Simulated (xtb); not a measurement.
xtb input (GFN2-xTB):

```bash
xtb mol.xyz --gfn 2 --sp --chrg 1 --uhf 1
```
mol.xyz:
```
9

C      0.00475777     1.17087239    -0.20055261
O      0.00676578     0.00281714     0.58815258
C     -0.00924088    -1.17273907    -0.18916610
H      0.01767393     2.02306383     0.47733101
H      0.88820494     1.21755678    -0.85148048
H     -0.89276548     1.22829401    -0.83104462
H     -0.00646616    -2.01839712     0.49696657
H     -0.90742261    -1.22555867    -0.81912250
H      0.87354780    -1.23629589    -0.83955836
```

End of the output:

```
         :::::::::::::::::::::::::::::::::::::::::::::::::::::
         ::                     SUMMARY                     ::
         :::::::::::::::::::::::::::::::::::::::::::::::::::::
         :: total energy             -10.854642725943 Eh    ::
         :: gradient norm              0.065395494320 Eh/a0 ::
         :: HOMO-LUMO gap             12.003648106608 eV    ::
         ::.................................................::
         :: SCC energy               -10.966709217112 Eh    ::
         :: -> isotropic ES            0.112193960700 Eh    ::
         :: -> anisotropic ES         -0.008334599220 Eh    ::
         :: -> anisotropic XC          0.006124083330 Eh    ::
         :: -> dispersion             -0.001992474567 Eh    ::
         :: repulsion energy           0.112066491168 Eh    ::
         :: add. restraining           0.000000000000 Eh    ::
         :: total charge               1.000000000397 e     ::
         :::::::::::::::::::::::::::::::::::::::::::::::::::::

           -------------------------------------------------
          |                Property Printout                |
           -------------------------------------------------

    * Orbital Energies and Occupations

         #    Occupation            Energy/Eh            Energy/eV
      -------------------------------------------------------------
         1        2.0000           -0.9778910             -26.6098
         2        2.0000           -0.9093735             -24.7453
         3        2.0000           -0.8594142             -23.3858
         4        2.0000           -0.8162011             -22.2100
         5        2.0000           -0.7939255             -21.6038
         6        2.0000           -0.7938218             -21.6010
         7        2.0000           -0.7235591             -19.6890
         8        2.0000           -0.7026783             -19.1208
         9        2.0000           -0.7015638             -19.0905
        10        1.0000           -0.6626605             -18.0319 (HOMO)
        11                         -0.2215345              -6.0283 (LUMO)
        12                         -0.1377857              -3.7493
        13                         -0.1002056              -2.7267
        14                         -0.0551465              -1.5006
        15                         -0.0394823              -1.0744
Note: The following floating-point exceptions are signalling: IEEE_UNDERFLOW_FLAG IEEE_DENORMAL
normal termination of xtb
        16                         -0.0351346              -0.9561
        17                         -0.0325291              -0.8852
        18                          0.0252969               0.6884
      -------------------------------------------------------------
                  HL-Gap            0.4411260 Eh           12.0036 eV
             Fermi-level           -0.5620412 Eh          -15.2939 eV

     #   Z          covCN         q      C6AA      α(0)
     1   6 C        3.655    -0.016    21.165     6.605
     2   8 O        1.700    -0.040    15.003     5.230
     3   6 C        3.655    -0.016    21.165     6.605
     4   1 H        0.925     0.161     1.322     1.798
     5   1 H        0.923     0.188     1.164     1.687
     6   1 H        0.923     0.188     1.164     1.687
     7   1 H        0.925     0.161     1.322     1.798
     8   1 H        0.923     0.188     1.164     1.687
     9   1 H        0.923     0.188     1.164     1.687

 Mol. C6AA /au·bohr⁶  :        385.808143
 Mol. C8AA /au·bohr⁸  :       8045.348928
 Mol. α(0) /au        :         28.784072

Wiberg/Mayer (AO) data.
largest (>0.10) Wiberg bond orders for each atom

 ---------------------------------------------------------------------------
     #   Z sym  total        # sym  WBO       # sym  WBO       # sym  WBO
 ---------------------------------------------------------------------------
     1   6 C    3.880 --     2 O    1.119     4 H    0.958     6 H    0.854
                             5 H    0.854
     2   8 O    2.426 --     3 C    1.119     1 C    1.119
     3   6 C    3.880 --     2 O    1.119     7 H    0.958     8 H    0.854
                             9 H    0.854
     4   1 H    0.974 --     1 C    0.958
     5   1 H    0.957 --     1 C    0.854
     6   1 H    0.957 --     1 C    0.854
     7   1 H    0.974 --     3 C    0.958
     8   1 H    0.957 --     3 C    0.854
     9   1 H    0.957 --     3 C    0.854
 ---------------------------------------------------------------------------

Topologies differ in total number of bonds
Writing topology from bond orders to xtbtopo.mol

molecular dipole:
                 x           y           z       tot (Debye)
 q only:       -0.011      -0.004      -0.921
   full:       -0.012      -0.005      -1.038       2.637
molecular quadrupole (traceless):
                xx          xy          yy          xz          yz          zz
 q only:       -3.200       0.058       6.455      -0.001      -0.047      -3.255
  q+dip:       -1.506       0.037       4.667      -0.019      -0.038      -3.161
   full:       -1.847       0.043       5.339      -0.019      -0.043      -3.492

           -------------------------------------------------
          | TOTAL ENERGY              -10.854642725943 Eh   |
          | GRADIENT NORM               0.065395494320 Eh/α |
          | HOMO-LUMO GAP              12.003648106608 eV   |
           -------------------------------------------------

------------------------------------------------------------------------
------------------------------------------------------------------------
 total:
 SCF:
```
